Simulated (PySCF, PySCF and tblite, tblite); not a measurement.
# C4H7NS: a path driven as rotation about a bond, and NMR exchange

Aim: the barrier and rate of rotation about a bond in C4H7NS (`C=CN(C)C=S`), and what it does to NMR lines.

Computed with tblite 0.8.0 (tight binding) and PySCF 2.14.0 (DFT, with response routines of our own); each step states its level. Atoms count from 0 throughout.

## (1) The molecule as given

13 atoms, charge 0, multiplicity 1; geometry from: force field or distance geometry start.

Bonds of the start (Å): C0–C1 1.35, C0–H6 1.08, C0–H7 1.08, C1–H8 1.09, C1–N2 1.38, C3–H10 1.09, C3–H11 1.09, C3–H9 1.11, C4–H12 1.11, C4–S5 1.68, N2–C3 1.47, N2–C4 1.41.

## (2) GFN2-xTB relaxation, start minimum

What the job is given:

```
{"job": {"xc": "GFN2-xTB", "basis": "xTB", "kind": "relax"}, "charge": 0, "multiplicity": 1}
C      1.817400    -0.640200     0.575900
C      0.972100     0.399200     0.388300
N     -0.319100     0.320300    -0.078600
C     -0.893200    -0.976700    -0.448800
C     -1.064200     1.508600    -0.200000
S     -2.636000     1.716900    -0.752100
H      2.811600    -0.462900     0.955400
H      1.549700    -1.660200     0.363900
H      1.345500     1.387800     0.648200
H     -0.893700    -1.630300     0.449100
H     -1.921900    -0.923100    -0.805400
H     -0.287100    -1.434200    -1.231200
H     -0.485500     2.395300     0.117500
```

On the command line:

```sh
$ OMP_NUM_THREADS=1 python ens_run.py task.json out
```

One launch serves the whole session.

Standard output:

```text
step      E/eV     max force
  0    -496.91060    2.631
  1    -497.03500    1.411
  2    -497.07402    0.754
  3    -497.09929    0.460
  4    -497.11611    0.342
  5    -497.12745    0.298
  6    -497.13692    0.249
  7    -497.14309    0.185
  8    -497.14645    0.152
  9    -497.14811    0.101
 10    -497.14958    0.089
 11    -497.15144    0.130
 12    -497.15352    0.127
 13    -497.15516    0.109
 14    -497.15612    0.081
 15    -497.15665    0.058
 16    -497.15693    0.044
 17    -497.15704    0.022
 18    -497.15708    0.019
 19    -497.15713    0.018
 20    -497.15717    0.024
 21    -497.15720    0.019
 22    -497.15722    0.011
 23    -497.15724    0.012
 24    -497.15726    0.017
 25    -497.15729    0.019
 26    -497.15731    0.016
 27    -497.15732    0.013
 28    -497.15733    0.012
 29    -497.15734    0.012
 30    -497.15734    0.009
 31    -497.15735    0.005
 32    -497.15735    0.005
 33    -497.15735    0.005
 34    -497.15736    0.004
 35    -497.15736    0.003
 36    -497.15736    0.002
```

Relaxing gained 0.247 eV and moved the atoms by 0.07 Å on average (rms).

## (3) Relaxed scan, rotation

What the job is given:

```
{"job": {"xc": "GFN2-xTB", "basis": "xTB", "coordinate": [["t", [0, 1, 2, 3], 0.25], ["t", [0, 1, 2, 4], 0.25], ["t", [8, 1, 2, 3], 0.25], ["t", [8, 1, 2, 4], 0.25]], "kind": "drive"}, "charge": 0, "multiplicity": 1}
C      1.795518    -0.643548     0.569213
C      0.985536     0.395321     0.400426
N     -0.314067     0.339457    -0.073874
C     -0.876588    -0.941801    -0.429452
C     -1.040984     1.460862    -0.201708
S     -2.578495     1.558722    -0.744131
H      2.790329    -0.492135     0.944647
H      1.515265    -1.656843     0.348990
H      1.319428     1.396270     0.638685
H     -0.891928    -1.600513     0.439795
H     -1.895229    -0.781956    -0.780023
H     -0.288446    -1.403599    -1.223484
H     -0.524729     2.370248     0.093189
```

Standard output:

```text
point  coordinate     E/eV
  0    104.500     -497.13277
  1    119.300     -497.07871
  2    134.100     -496.99219
  3    149.200     -496.90174
  4    164.600     -496.83703
  5    180.100     -496.82353
  6    195.500     -496.86546
  7    210.600     -496.94069
  8    225.500     -497.01437
  9    240.200     -497.05909
 10    254.900     -497.07196
 11    269.900     -497.07138
```

The highest point is number 5, 7.1 kcal/mol above the first.

## (4) Nudged elastic band, leg 1

Changed since step 3:

```diff
@@ -1,2 +1,2 @@
-{"job": {"xc": "GFN2-xTB", "basis": "xTB", "coordinate": [["t", [0, 1, 2, 3], 0.25], ["t", [0, 1, 2, 4], 0.25], ["t", [8, 1, 2, 3], 0.25], ["t", [8, 1, 2, 4], 0.25]], "kind": "drive"}, "charge": 0, "multiplicity": 1}
+{"job": {"xc": "GFN2-xTB", "basis": "xTB", "kind": "neb"}, "charge": 0, "multiplicity": 1}
 C      1.795518    -0.643548     0.569213
```

Standard output:

```text
image   E - E0 / eV
  0       0.0000
  1       0.0805
  2       0.2749
  3       0.3263
  4       0.1678
  5       0.0868
  6       0.0807
```

The highest point is number 3, 7.5 kcal/mol above the first.

## (5) Saddle search, leg 1

What the job is given:

```
{"job": {"xc": "GFN2-xTB", "basis": "xTB", "kind": "saddle"}, "charge": 0, "multiplicity": 1}
C      1.990315    -0.189632     0.250539
C      0.823681     0.106424     0.788855
N     -0.367985     0.209560     0.027261
C     -1.188245    -0.974297    -0.069983
C     -0.698455     1.335430    -0.606145
S     -2.029292     1.536190    -1.533184
H      2.878885    -0.283522     0.848705
H      2.093116    -0.353203    -0.809006
H      0.702225     0.273887     1.854070
H     -1.060709    -1.579720     0.825782
H     -2.230553    -0.673000    -0.177310
H     -0.907816    -1.565923    -0.945575
H     -0.005168     2.157807    -0.454010
```

Standard output:

```text
step      E/eV     max force
  0    -496.83105   0.0547
  1    -496.82646   0.1151
  2    -496.82892   0.0343
  3    -496.82704   0.0572
  4    -496.82605   0.0826
  5    -496.82640   0.1012
  6    -496.82792   0.0567
  7    -496.82861   0.1514
  8    -496.82872   0.0219
  9    -496.82948   0.0501
 10    -496.82910   0.0081
 11    -496.82956   0.0102
 12    -496.82996   0.0188
 13    -496.83033   0.0202
 14    -496.83064   0.0207
 15    -496.83090   0.0206
 16    -496.83112   0.0112
 17    -496.83126   0.0316
 18    -496.83121   0.0046
 19    -496.83130   0.0098
 20    -496.83135   0.0128
 21    -496.83137   0.0024
lowest wavenumbers (cm-1): -142.7 84.1 118.4 222.4 260.9 290.6
```

Point group C1; 1 imaginary mode, 143i cm⁻¹, carried by C0, H8, H7, C1. Steps downhill from it reached both ends.

## (6) Saddle search, other pyramid

What the job is given:

```
{"job": {"xc": "GFN2-xTB", "basis": "xTB", "kind": "saddle"}, "charge": 0, "multiplicity": 1}
C      1.982660    -0.252794     0.193570
C      0.848294     0.130329     0.745798
N     -0.366189     0.218080     0.016122
C     -0.701451     1.507516    -0.535986
C     -1.130283    -0.859857    -0.167612
S     -2.538625    -0.909268    -0.995574
H      2.890134    -0.323423     0.765855
H      2.042868    -0.506837    -0.851588
H      0.776091     0.392287     1.796348
H      0.089745     1.847329    -1.207653
H     -1.633902     1.407601    -1.090539
H     -0.826513     2.240810     0.262762
H     -0.744078    -1.762378     0.298469
```

Standard output:

```text
step      E/eV     max force
  0    -496.83953   0.0646
  1    -496.83342   0.1038
  2    -496.82960   0.1770
  3    -496.83214   0.0217
  4    -496.83127   0.0484
  5    -496.83165   0.0067
  6    -496.83137   0.0083
  7    -496.83137   0.0010
lowest wavenumbers (cm-1): -142.4 81.5 117.8 222.5 260.8 290.7
```

Point group C1; 1 imaginary mode, 142i cm⁻¹, carried by C0, H7, H8, C1. Steps downhill from it reached both ends.

## (7) Shieldings, start: B3LYP/pcSseg-1

What the job is given:

```
{"job": {"kind": "nmr", "xc": "B3LYP", "basis": "pcSseg-1", "pop": false}, "charge": 0, "multiplicity": 1}
C      1.795518    -0.643548     0.569213
C      0.985536     0.395321     0.400426
N     -0.314067     0.339457    -0.073874
C     -0.876588    -0.941801    -0.429452
C     -1.040984     1.460862    -0.201708
S     -2.578495     1.558722    -0.744131
H      2.790329    -0.492135     0.944647
H      1.515265    -1.656843     0.348990
H      1.319428     1.396270     0.638685
H     -0.891928    -1.600513     0.439795
H     -1.895229    -0.781956    -0.780023
H     -0.288446    -1.403599    -1.223484
H     -0.524729     2.370248     0.093189
```

Standard output:

```text
coarse grid: 11376 points
cycle   1  E = -609.4243112806  dE =  8.293e-01  |g| = 4.765e-01  |ddm| = 3.264e+00
cycle   2  E = -609.2322979953  dE =  1.920e-01  |g| = 9.871e-01  |ddm| = 1.585e+00
cycle   3  E = -609.4848285036  dE = -2.525e-01  |g| = 1.605e-01  |ddm| = 1.116e+00
cycle   4  E = -609.4911872182  dE = -6.359e-03  |g| = 4.486e-02  |ddm| = 1.880e-01
cycle   5  E = -609.4916582535  dE = -4.710e-04  |g| = 1.983e-02  |ddm| = 6.818e-02
cycle   6  E = -609.4917735345  dE = -1.153e-04  |g| = 3.654e-03  |ddm| = 2.416e-02
cycle   7  E = -609.4917764068  dE = -2.872e-06  |g| = 9.672e-04  |ddm| = 3.554e-03
final grid: 105176 points
cycle   8  E = -609.5376894246  dE = -3.002e-05  |g| = 6.344e-03  |ddm| = 2.325e-02
cycle   9  E = -609.5376743225  dE =  1.510e-05  |g| = 9.610e-03  |ddm| = 1.373e-02
cycle  10  E = -609.5376982137  dE = -2.389e-05  |g| = 2.616e-03  |ddm| = 1.137e-02
cycle  11  E = -609.5376999597  dE = -1.746e-06  |g| = 2.845e-04  |ddm| = 2.676e-03
cycle  12  E = -609.5376999765  dE = -1.673e-08  |g| = 1.404e-04  |ddm| = 4.203e-04
cycle  13  E = -609.5376999814  dE = -4.961e-09  |g| = 4.315e-05  |ddm| = 1.565e-04
cycle  14  E = -609.5376999819  dE = -4.716e-10  |g| = 1.201e-05  |ddm| = 4.567e-05
converged SCF energy = -609.5376999819

GIAO shielding tensors (ppm)
atom      isotropic    diamagn.    paramagn.     s11        s22        s33       span
  0 C       83.281     255.382    -172.101     -2.632     85.367    167.108    169.739
  1 C       35.312     252.670    -217.358    -65.714     58.034    113.616    179.329
  2 N       61.027     330.669    -269.642    -70.785     79.253    174.612    245.397
  3 C      150.531     247.421     -96.890    125.216    153.534    172.841     47.625
  4 C      -16.241     251.061    -267.302   -163.852     15.494     99.634    263.486
  5 S       61.737    1056.633    -994.896   -589.398     72.184    702.426   1291.824
  6 H       27.271      29.302      -2.030     25.474     26.508     29.832      4.358
  7 H       27.241      32.865      -5.624     24.661     25.288     31.775      7.114
  8 H       25.180      32.132      -6.952     22.658     24.479     28.403      5.745
  9 H       29.365      31.147      -1.782     25.418     27.251     35.425     10.007
 10 H       25.814      29.812      -3.998     19.175     27.290     30.977     11.803
 11 H       29.364      31.152      -1.788     25.416     27.266     35.410      9.993
 12 H       22.500      29.943      -7.443     18.516     18.959     30.025     11.509
```

Run time: 13 s. Hardware: 1 thread of Intel Xeon Platinum 8488C, shared host; peak memory 0.71 GiB.

Key values: HOMO -6.03 eV, LUMO -1.55 eV; dipole 3.57 D.

[end of part 1 of 2]
